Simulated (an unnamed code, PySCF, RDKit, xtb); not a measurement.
# SiNF: from the formula to a structure, part 2 of 2

Only the formula SiNF is given. Aim: find the structure of lowest free energy at 400 K, then its properties.

xtb, the unnamed code and PySCF; isolated molecules. Earlier steps stand in the parts before.

### Step 14. Electronic excitations (TD-CAM-B3LYP/def2-SVPD)

An in-house driver calls PySCF's response routines at TD-CAM-B3LYP/def2-SVPD; it has no typed input.

Log:

```text
coarse grid: 3776 points
cycle   1  E = -443.5212042802  dE =  2.627e-01  |g| = 7.970e-01  |ddm| = 2.150e+00
cycle   2  E = -442.4937658767  dE =  1.027e+00  |g| = 1.983e+00  |ddm| = 2.449e+00
cycle   3  E = -443.6694079976  dE = -1.176e+00  |g| = 3.659e-01  |ddm| = 1.937e+00
cycle   4  E = -443.6949218863  dE = -2.551e-02  |g| = 7.424e-02  |ddm| = 2.593e-01
cycle   5  E = -443.6957865709  dE = -8.647e-04  |g| = 1.444e-02  |ddm| = 4.978e-02
cycle   6  E = -443.6958419870  dE = -5.542e-05  |g| = 3.888e-03  |ddm| = 1.608e-02
cycle   7  E = -443.6958491102  dE = -7.123e-06  |g| = 7.964e-04  |ddm| = 9.061e-03
final grid: 34528 points
cycle   8  E = -443.7497977138  dE = -2.634e-06  |g| = 2.389e-03  |ddm| = 1.024e-02
cycle   9  E = -443.7497930737  dE =  4.640e-06  |g| = 5.180e-03  |ddm| = 5.623e-03
cycle  10  E = -443.7497988921  dE = -5.818e-06  |g| = 8.811e-04  |ddm| = 3.939e-03
cycle  11  E = -443.7497990778  dE = -1.858e-07  |g| = 1.331e-04  |ddm| = 7.299e-04
cycle  12  E = -443.7497991127  dE = -3.484e-08  |g| = 4.578e-05  |ddm| = 6.335e-04
cycle  13  E = -443.7497991164  dE = -3.699e-09  |g| = 1.466e-05  |ddm| = 2.627e-04
cycle  14  E = -443.7497991166  dE = -1.620e-10  |g| = 1.295e-06  |ddm| = 5.255e-05
converged SCF energy = -443.7497991166

Static polarisability (au): isotropic 37.430, principal 32.964 32.964 46.360

Singlet excitations
state   eV       nm        f      main configurations
  1   2.3246    533.4   0.01768   H-1->L 0.83, H->L 0.15
  2   2.3246    533.4   0.01768   H->L 0.83, H-1->L 0.15
  3   4.4774    276.9   0.03018   H-2->L 0.76
  4   4.8125    257.6   0.00000   H-1->L+1 0.25, H->L+2 0.25, H-1->L+2 0.25
  5   5.1407    241.2   0.00000   H->L+2 0.49, H-1->L+1 0.49
  6   5.1407    241.2   0.00000   H->L+1 0.49, H-1->L+2 0.49
  7   7.3105    169.6   0.05927   H-2->L+1 0.86, H-2->L+2 0.10
  8   7.3105    169.6   0.05927   H-2->L+2 0.86, H-2->L+1 0.10

Triplet excitations (Tamm-Dancoff, eV): 1.5182 1.5182 2.8473
```

The roots found:

```tsv
excited state	energy (eV)	strength
1	2.325	0.0177
2	2.325	0.0177
3	4.477	0.0302
4	4.812	0.0000
5	5.141	0.0000
6	5.141	0.0000
7	7.311	0.0593
8	7.311	0.0593
```

### Step 15. NMR shieldings (GIAO PBE0/pcSseg-1)

An in-house driver calls PySCF's response routines at GIAO PBE0/pcSseg-1; it has no typed input.

Log:

```text
coarse grid: 3776 points
cycle   1  E = -443.4716736658  dE =  3.573e-01  |g| = 8.603e-01  |ddm| = 1.940e+00
cycle   2  E = -441.2998286496  dE =  2.172e+00  |g| = 2.475e+00  |ddm| = 2.748e+00
cycle   3  E = -443.5690378981  dE = -2.269e+00  |g| = 6.834e-01  |ddm| = 2.490e+00
cycle   4  E = -443.6645474265  dE = -9.551e-02  |g| = 1.041e-01  |ddm| = 3.558e-01
cycle   5  E = -443.6675919855  dE = -3.045e-03  |g| = 9.767e-03  |ddm| = 1.014e-01
cycle   6  E = -443.6676129482  dE = -2.096e-05  |g| = 9.632e-04  |ddm| = 8.748e-03
cycle   7  E = -443.6676131528  dE = -2.046e-07  |g| = 4.165e-04  |ddm| = 1.771e-03
final grid: 34528 points
cycle   8  E = -443.6890558007  dE = -4.525e-06  |g| = 4.486e-03  |ddm| = 8.234e-03
cycle   9  E = -443.6889925601  dE =  6.324e-05  |g| = 1.645e-02  |ddm| = 1.375e-02
cycle  10  E = -443.6890603507  dE = -6.779e-05  |g| = 7.080e-04  |ddm| = 1.174e-02
cycle  11  E = -443.6890604568  dE = -1.061e-07  |g| = 1.692e-04  |ddm| = 6.101e-04
cycle  12  E = -443.6890604610  dE = -4.245e-09  |g| = 4.523e-05  |ddm| = 1.023e-04
cycle  13  E = -443.6890604614  dE = -3.397e-10  |g| = 1.178e-05  |ddm| = 3.734e-05
converged SCF energy = -443.6890604614

GIAO shielding tensors (ppm)
atom      isotropic    diamagn.    paramagn.     s11        s22        s33       span
  0 F      219.092     471.320    -252.228     84.544     84.557    488.174    403.630
  1 N       58.360     323.731    -265.371    -85.120    -85.118    345.317    430.437
  2 Si     507.990     882.089    -374.099    320.216    320.220    883.534    563.318
```

Isotropic shieldings, averaged over atoms that the bond graph makes equivalent (absolute, not shifts):

```tsv
atoms	shielding (ppm)
F1	219.1
N2	58.4
Si3	508.0
```

### Step 16. The cation at the same geometry (PBE0/def2-TZVPD)

Input file input.yaml:

```yaml
crystal:
  periodic: [false, false, false]
  atoms:
    - {symbol: F, position_ang: [0.000000, 0.000000, -1.588429]}
    - {symbol: "N", position_ang: [0.000000, 0.000000, 1.576000]}
    - {symbol: Si, position_ang: [0.000000, 0.000000, 0.012429]}
basis:
  gaussian:
    orbitals: def2-TZVPD
total_charge: 1
magnetization:
  spin_polarized: true
  initial_magnetization: 1
hamiltonian:
  xc: pbe0
```

Started as:

```
dft run input.yaml --threads 1 --pin off --max-ram 2610MiB --events-out events.jsonl --progress --plain --runs-dir runs
```

Log:

```text
Warning: RAYON_NUM_THREADS=1 ignored (pool sized by the plan → 1); use --threads N
Functional definition: PBE0
  name "PBE0"
  parameter a = 0.25
  parameter kappa = 0.804
  parameter beta = 0.06672455060314922
  exchange = (1 - a)*pbe_x(kappa = kappa, mu = beta*pi^2/3) + a*exact_x
  correlation = pbe_c(beta = beta)
672 factors; their error is unknown
mean field evaluation 1: about -12050.2315 eV, gradient 6.8e1 eV
mean field evaluation 2: about -11991.1319 eV, gradient 1.3e2 eV
mean field evaluation 4: about -12063.8658 eV, gradient 2.2e1 eV
mean field evaluation 8: about -12065.9537 eV, gradient 1.5e-1 eV
mean field evaluation 16: about -12065.9728 eV, gradient 7.3e-4 eV
mean field -12065.97280636 eV, -443.4163220237 hartree, gradient 6.2e-5 eV, S^2 0.756536; 1 other end points of the search recorded, 0 dependent functions left out
reference -12065.97283261 eV, -443.4163229884 hartree; 15, 14 occupied and 105, 106 virtual orbitals, 672 factors
Total energy: -12065.97283261 eV, -443.4163229884 hartree
```

It took 8.1 s on 1 thread of Arm Neoverse N1, shared host.

Difference from the parent: 10.38 eV.

### Step 17. The anion at the same geometry (PBE0/def2-TZVPD)

input.yaml, as its differences from that of step 16:

```diff
@@ -9,3 +9,3 @@
     orbitals: def2-TZVPD
-total_charge: 1
+total_charge: -1
 magnetization:
@@ -14,2 +14,4 @@
 hamiltonian:
-  xc: pbe0
+  xc: {name: PBE0}
+scf:
+  lower_state_search: "off"
```

Started as:

```
dft run input.yaml --threads 1 --pin off --max-ram 2610MiB --events-out events.jsonl --progress --plain --runs-dir runs
```

Log, shortened:

```text
Warning: RAYON_NUM_THREADS=1 ignored (pool sized by the plan → 1); use --threads N
Functional definition: PBE0
  name "PBE0"
[...]
672 factors; their error is unknown
[...]
mean field -12078.14963359 eV, -443.8638121704 hartree, gradient 5.5e-6 eV, S^2 0.770225; 0 other end points of the search recorded, 0 dependent functions left out
reference -12078.14966543 eV, -443.8638133405 hartree; 16, 15 occupied and 104, 105 virtual orbitals, 672 factors
Total energy: -12078.14966543 eV, -443.8638133405 hartree
Checks for a lower state left out: stability, starts, cluster_reference, orbital_swaps, neighbouring_geometries, increment
```

Run time: 3.6 s. Hardware: 1 thread of Arm Neoverse N1, shared host.

Parent less the species with the added electron: 1.80 eV.

### Step 18. The triplet at the same geometry (PBE0/def2-TZVPD)

Input file input.yaml:

```yaml
crystal:
  periodic: [false, false, false]
  atoms:
    - {symbol: F, position_ang: [0.000000, 0.000000, -1.588429]}
    - {symbol: N, position_ang: [0.000000, 0.000000, 1.576000]}
    - {symbol: Si, position_ang: [0.000000, 0.000000, 0.012429]}
basis:
  gaussian: {orbitals: def2-TZVPD}
magnetization: {spin_polarized: true, initial_magnetization: 2}
hamiltonian: {xc: {name: PBE0}}
```

Started as:

```
dft run input.yaml --threads 1 --pin off --max-ram 2610MiB --events-out events.jsonl --progress --plain --runs-dir runs
```

Log:

```text
Warning: RAYON_NUM_THREADS=1 ignored (pool sized by the plan → 1); use --threads N
Functional definition: PBE0
  name "PBE0"
  parameter a = 0.25
  parameter kappa = 0.804
  parameter beta = 0.06672455060314922
  exchange = (1 - a)*pbe_x(kappa = kappa, mu = beta*pi^2/3) + a*exact_x
  correlation = pbe_c(beta = beta)
672 factors; their error is unknown
mean field evaluation 1: about -12068.7983 eV, gradient 3.9e1 eV
mean field evaluation 2: about -12042.1549 eV, gradient 7.6e1 eV
mean field evaluation 4: about -12074.7998 eV, gradient 7.0e0 eV
mean field evaluation 8: about -12074.9534 eV, gradient 1.0e-1 eV
mean field evaluation 16: about -12074.9535 eV, gradient 1.7e-4 eV
mean field -12074.95347258 eV, -443.7463554197 hartree, gradient 4.0e-5 eV, S^2 2.005096; 1 other end points of the search recorded, 0 dependent functions left out
reference -12074.95351023 eV, -443.7463568036 hartree; 16, 14 occupied and 104, 106 virtual orbitals, 672 factors
Total energy: -12074.95351023 eV, -443.7463568036 hartree
```

Wall time 7.2 s (1 thread of Arm Neoverse N1, shared host).

It lies 1.40 eV above the singlet.

### Step 19. Stability of the closed-shell solution (PBE0/def2-SVP)

Input file calc.py:

```python
from pyscf import gto, dft

system = gto.M(
    atom=[
    ('F', (0.000000, 0.000000, -1.588429)),
    ('N', (0.000000, 0.000000, 1.576000)),
    ('Si', (0.000000, 0.000000, 0.012429)),
],
    basis='def2-svp',
    max_memory=1860,
    verbose=3,
    spin=0,
)

ks = dft.RKS(system, xc='pbe0')
ks = ks.density_fit(auxbasis='def2-universal-jkfit')
ks.max_cycle = 100
ks.grids.level = 3
ks.kernel()
if not ks.converged:
    ks = ks.newton().run(ks.mo_coeff, ks.mo_occ)

energy = ks.e_tot
print('E(%s) = %.9f' % ('PBE0', energy))
mo_i, mo_e, stable_i, stable_e = ks.stability(internal=True, external=True, return_status=True)
print('stable: internal', stable_i, 'external', stable_e)
```

Started as:

```
OMP_NUM_THREADS=1 python calc.py
```

Log:

```text
converged SCF energy = -443.494463298943
E(PBE0) = -443.494463299
<class 'pyscf.df.df_jk.DFRKS'> wavefunction is stable in the internal stability analysis
<class 'pyscf.df.df_jk.DFRKS'> wavefunction is stable in the real -> complex stability analysis
<class 'pyscf.df.df_jk.DFRKS'> wavefunction is stable in the RHF/RKS -> UHF/UKS stability analysis
stable: internal True external True
```

### Step 20. Results

This closing draws on all 2 parts.

```
                                                       quantity                                                                  value
                                         lowest structure found                                                  N#[Si]F, singlet, C∞v
                                                  next finalist                            N#[Si]F, triplet, 13.4 kcal/mol higher in G
                      share at equilibrium, among the finalists                                                                100.0 %
                                                         funnel  1 starts, 1 minima at GFN2-xTB, 2 screening runs, 2 relaxed, 2 ranked
harmonic wavenumbers, lowest and highest (PBE0-D3(BJ)/def2-SVP)                                                      156 and 1329 cm⁻¹
                            rotational constants, same geometry                                                            0.2062 cm⁻¹
                                dipole moment (PBE0/def2-TZVPD)                                                                 3.25 D
                                  HOMO energy (PBE0/def2-TZVPD)                                                               -8.09 eV
                                  LUMO energy (PBE0/def2-TZVPD)                                                               -3.85 eV
                                HOMO–LUMO gap (PBE0/def2-TZVPD)                                                                4.24 eV
                     lowest excitation (TD-CAM-B3LYP/def2-SVPD)                                                    2.32 eV (f = 0.018)
            lowest triplet excitation, same level, Tamm-Dancoff                                                                1.52 eV
                                     vertical ionisation energy                                                               10.38 eV
                                     vertical electron affinity                                                                1.80 eV
                                  vertical triplet less singlet                                                               +1.40 eV
```

What this shows: The lowest structure found is `N#[Si]F`. The margin of 13.4 kcal/mol over the next finalist is beyond the usual error of the last level; it says nothing of structures that weren't ranked. r2SCAN-D4/def2-SVP, PBE0-D3(BJ)/def2-SVP and MP2/def2-TZVPP already put its bonding pattern lowest among the structures in one piece; HF/def2-TZVPP favours the triplet N#[Si]F. A large T1 diagnostic among the finalists warns that one reference determinant may not suffice. It concerns: the winner; the finalist N#[Si]F (triplet). Lowest found is not proven lowest: the search is finite, and each finalist counts with one conformer.
